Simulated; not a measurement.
Basis-set extrapolation for C5H8, SMILES `C#CCCC` (PBE0-D4/def2-TZVP geometry, frozen core, the Gaussian-basis code of the program). Multiplicity 1, RHF reference.

```csv
,def2-TZVPP,def2-QZVPP
HF,-194.009654,-194.018400
MP2 correlation,-0.827233,-0.879229
CCSD(T) correlation,-0.907869,not run
```

Energies in hartree. Use E(X) = E(∞) + A·exp(−7.88·√X) for Hartree–Fock and E(X) = E(∞) + B·X^(−2.97) for correlation, with X = 3 and 4, and add CCSD(T) minus MP2 of the smaller set to the MP2 limit.

**Question.** What is the CCSD(T) energy at the basis-set limit?

**Answer.** HF limit: -194.018400 + (-0.008746) × 0.13774 = -194.01960. MP2 limit: -0.879229 + (-0.051996) × 0.74074 = -0.91774. Higher-order term: -0.907869 − (-0.827233) = -0.08064. Total: -195.01798 hartree, 63.0 kcal/mol below CCSD(T)/def2-TZVPP.

Wall times of runs on this molecule (13 atoms): PBE0-D4/def2-TZVPP single point, 2.7 s; CCSD(T)/def2-TZVPP single point, 2.9 min. They ran on 4 threads of Arm Neoverse V1. The hosts were shared with other jobs. The program was a development build.
